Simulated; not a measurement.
Nudged elastic band run: C₂H₄ClF

input.yaml

```yaml
crystal:
  periodic: [false, false, false]
  atoms:
    - { symbol: Cl, position_ang: [-1.652246, -1.304136, 0.514709] }
    - { symbol: C, position_ang: [-0.623081, 0.012349, -0.390286] }
    - { symbol: F, position_ang: [-0.481205, -0.343512, -1.717576] }
    - { symbol: H, position_ang: [-1.234704, 0.946609, -0.288929] }
    - { symbol: C, position_ang: [0.753919, 0.145148, 0.341452] }
    - { symbol: H, position_ang: [1.305353, -0.805393, 0.288901] }
    - { symbol: H, position_ang: [1.346812, 0.937862, -0.143572] }
    - { symbol: H, position_ang: [0.585152, 0.411073, 1.3952] }
basis:
  gaussian: { orbitals: STO-3G }
hamiltonian:
  xc: b3lyp
  dispersion: d4
neb:
  order_check: false
  images: 7
  f_tol: 0.03
  max_iterations: 60
  final_atoms:
    - { symbol: Cl, position_ang: [-1.0659746, -1.29352603, 2.12234876] }
    - { symbol: C, position_ang: [-0.2328237, 0.46022167, -0.95779123] }
    - { symbol: F, position_ang: [-0.5221233, -0.37788634, -1.98547032] }
    - { symbol: H, position_ang: [-0.86050062, 1.37831694, -0.92299602] }
    - { symbol: C, position_ang: [0.70235229, 0.18355768, -0.00490713] }
    - { symbol: H, position_ang: [1.3750311, -0.67552626, -0.10614077] }
    - { symbol: H, position_ang: [0.96473503, 0.95312138, 0.72817288] }
    - { symbol: H, position_ang: [-0.3606962, -0.62827903, 1.12668283] }
  initial_path:
    images:
      - { positions_ang: [[-1.652246, -1.304136, 0.514709], [-0.623081, 0.012349, -0.390286], [-0.481205, -0.343512, -1.717576], [-1.234704, 0.946609, -0.288929], [0.753919, 0.145148, 0.341452], [1.305353, -0.805393, 0.288901], [1.346812, 0.937862, -0.143572], [0.585152, 0.411073, 1.3952]] }
      - { positions_ang: [[-1.62228525, -1.18123401, 0.63954386], [-0.59038969, 0.03484709, -0.4213445], [-0.50332134, -0.43593312, -1.67723921], [-1.19553419, 0.96044829, -0.38910702], [0.76512516, 0.14949596, 0.31058385], [1.36690069, -0.72801704, 0.16992077], [1.29920094, 0.99385188, -0.00588258], [0.48030367, 0.20654095, 1.37342382]] }
      - { positions_ang: [[-1.59232449, -1.05833201, 0.76437873], [-0.55769838, 0.05734518, -0.452403], [-0.52543767, -0.52835424, -1.63690241], [-1.15636438, 0.97428757, -0.48928504], [0.77633132, 0.15384392, 0.27971569], [1.42844838, -0.65064109, 0.05094053], [1.25158987, 1.04984177, 0.13180685], [0.37545535, 0.00200889, 1.35164764]] }
      - { positions_ang: [[-1.56236374, -0.93543002, 0.88921359], [-0.52500707, 0.07984327, -0.48346149], [-0.54755401, -0.62077536, -1.59656562], [-1.11719457, 0.98812686, -0.58946306], [0.78753749, 0.15819188, 0.24884754], [1.48999607, -0.57326513, -0.0680397], [1.20397881, 1.10583165, 0.26949627], [0.27060702, -0.20252316, 1.32987146]] }
      - { positions_ang: [[-1.53240298, -0.81252803, 1.01404846], [-0.49231576, 0.10234137, -0.51451999], [-0.56967034, -0.71319648, -1.55622882], [-1.07802476, 1.00196614, -0.68964107], [0.79874365, 0.16253984, 0.21797938], [1.55154376, -0.49588917, -0.18701993], [1.15636775, 1.16182154, 0.4071857], [0.16575869, -0.40705522, 1.30809528]] }
      - { positions_ang: [[-1.41579589, -0.93277753, 1.29112353], [-0.42744274, 0.19181144, -0.6253378], [-0.55778358, -0.62936894, -1.66353919], [-1.02364372, 1.09605384, -0.74797981], [0.77464581, 0.1677943, 0.16225775], [1.50741559, -0.54079844, -0.16680014], [1.10845957, 1.1096465, 0.48743249], [0.03414497, -0.46236117, 1.26274217]] }
      - { positions_ang: [[-1.29918879, -1.05302703, 1.56819861], [-0.36256973, 0.28128152, -0.73615561], [-0.54589682, -0.54554141, -1.77084957], [-0.96926269, 1.19014154, -0.80631855], [0.75054797, 0.17304876, 0.10653612], [1.46328743, -0.58570771, -0.14658035], [1.06055139, 1.05747146, 0.56767929], [-0.09746875, -0.51766713, 1.21738906]] }
      - { positions_ang: [[-1.1825817, -1.17327653, 1.84527369], [-0.29769672, 0.37075159, -0.84697342], [-0.53401006, -0.46171388, -1.87815994], [-0.91488165, 1.28422924, -0.86465728], [0.72645013, 0.17830322, 0.0508145], [1.41915926, -0.63061699, -0.12636056], [1.01264321, 1.00529642, 0.64792608], [-0.22908248, -0.57297308, 1.17203594]] }
      - { positions_ang: [[-1.0659746, -1.29352603, 2.12234876], [-0.2328237, 0.46022167, -0.95779123], [-0.5221233, -0.37788634, -1.98547032], [-0.86050062, 1.37831694, -0.92299602], [0.70235229, 0.18355768, -0.00490713], [1.3750311, -0.67552626, -0.10614077], [0.96473503, 0.95312138, 0.72817288], [-0.3606962, -0.62827903, 1.12668283]] }
```

Launched with:

```bash
$ dft run input.yaml --threads 1 --pin off --max-ram 2048MiB --backend cpu --events-out ev --progress --plain --runs-dir out
```

Output, in part (warnings, iteration lines, the closing report on the highest movable image, with atoms numbered from 0):

```
NEB end point (image 0): max|allowed force component| = 1.138e-3 eV/Å (the criterion of neb.relax_end_points is 1.000e-2)
NEB end point (image 8): max|allowed force component| = 1.410e-2 eV/Å (the criterion of neb.relax_end_points is 1.000e-2)
NEB iter   1: max|band force component| = 4.916e0 eV/Å  barrier→ = 3.4605 eV  barrier← = 1.5392 eV  Δτ_max = 0.2000 Å  (188 SCF iters)
NEB iter   2: max|band force component| = 1.431e0 eV/Å  barrier→ = 2.9096 eV  barrier← = 0.9883 eV  Δτ_max = 0.0911 Å  (192 SCF iters)
NEB iter   3: max|band force component| = 8.625e-1 eV/Å  barrier→ = 2.8672 eV  barrier← = 0.9460 eV  Δτ_max = 0.0463 Å  (178 SCF iters)
NEB iter   4: max|band force component| = 1.281e0 eV/Å  barrier→ = 2.8759 eV  barrier← = 0.9547 eV  CI = image 5  Δτ_max = 0.1442 Å  (179 SCF iters)
NEB iter   5: max|band force component| = 6.871e-1 eV/Å  barrier→ = 2.9847 eV  barrier← = 1.0634 eV  CI = image 5  Δτ_max = 0.0792 Å  (176 SCF iters)
NEB iter   6: max|band force component| = 1.152e0 eV/Å  barrier→ = 2.9193 eV  barrier← = 0.9980 eV  CI = image 5  Δτ_max = 0.0402 Å  (177 SCF iters)
NEB iter   7: max|band force component| = 4.557e-1 eV/Å  barrier→ = 2.9588 eV  barrier← = 1.0375 eV  CI = image 5  Δτ_max = 0.0323 Å  (163 SCF iters)
NEB iter   8: max|band force component| = 1.309e-1 eV/Å  barrier→ = 2.9624 eV  barrier← = 1.0411 eV  CI = image 5  Δτ_max = 0.0130 Å  (162 SCF iters)
NEB iter   9: max|band force component| = 3.211e-2 eV/Å  barrier→ = 2.9612 eV  barrier← = 1.0399 eV  CI = image 5  Δτ_max = 0.0094 Å  (148 SCF iters)
NEB iter  10: max|band force component| = 5.921e-2 eV/Å  barrier→ = 2.9611 eV  barrier← = 1.0398 eV  CI = image 5  Δτ_max = 0.0036 Å  (130 SCF iters)
NEB iter  11: max|band force component| = 2.091e-2 eV/Å  barrier→ = 2.9609 eV  barrier← = 1.0397 eV  CI = image 5  Δτ_max = 0.0000 Å  (281 SCF iters)
Total energy: -17174.37043181 eV, -631.1464721625 hartree
Atom 0 at    -1.498723    -0.937989     1.386886 Å, force     0.002966     0.002607    -0.005995 eV/Å
Atom 1 at    -0.360222     0.235233    -0.719959 Å, force    -0.008312    -0.001323    -0.000697 eV/Å
Atom 2 at    -0.591201    -0.678549    -1.670256 Å, force    -0.005760     0.004031    -0.000164 eV/Å
Atom 3 at    -1.090554     1.079682    -0.686036 Å, force     0.004188    -0.004121     0.001593 eV/Å
Atom 4 at     0.775005     0.143272     0.180347 Å, force     0.019926    -0.004854     0.009915 eV/Å
Atom 5 at     1.569870    -0.544023    -0.137675 Å, force    -0.003302     0.005903     0.005031 eV/Å
Atom 6 at     1.122805     1.111928     0.562783 Å, force    -0.007246    -0.002608    -0.007907 eV/Å
Atom 7 at     0.073020    -0.409554     1.083809 Å, force    -0.002461     0.000365    -0.001777 eV/Å
Dipole moment:     0.534578     0.492679    -0.740160 e Å
```

The run converged. Neighbouring images differ by up to 1.7 eV, so the band resolves the path poorly. A vibrational analysis at the climbing image gives one clearly imaginary mode, 1461i cm⁻¹: a first-order saddle point. The orbitals stay closed-shell, which can raise the energy where a bond breaks towards radicals; this wasn't checked here. Limits of this set-up: minimal basis.

Final band (atoms are numbered from 1 in the order of the input):

| image | path coordinate (Å) | energy (kJ/mol) | Cl1–C2 (Å) | C5–H8 (Å) | Cl1–H8 (Å) |
| --- | --- | --- | --- | --- | --- |
| 0 | 0.00 | 0.0 | 1.90 | 1.10 | 2.95 |
| 1 | 0.50 | 2.4 | 1.90 | 1.10 | 2.81 |
| 2 | 0.99 | 7.0 | 1.90 | 1.10 | 2.72 |
| 3 | 1.49 | 17.4 | 1.92 | 1.09 | 2.45 |
| 4 | 1.98 | 125.3 | 2.19 | 1.11 | 1.97 |
| 5 | 2.48 | 285.7 | 2.67 | 1.27 | 1.69 |
| 6 | 2.97 | 209.9 | 3.02 | 1.71 | 1.41 |
| 7 | 3.47 | 189.1 | 3.40 | 1.82 | 1.38 |
| 8 | 3.96 | 185.4 | 3.64 | 1.75 | 1.39 |

Time of the run: 100 s on 1 thread of Arm Neoverse V1 (shared host), peak memory 0.19 GiB.
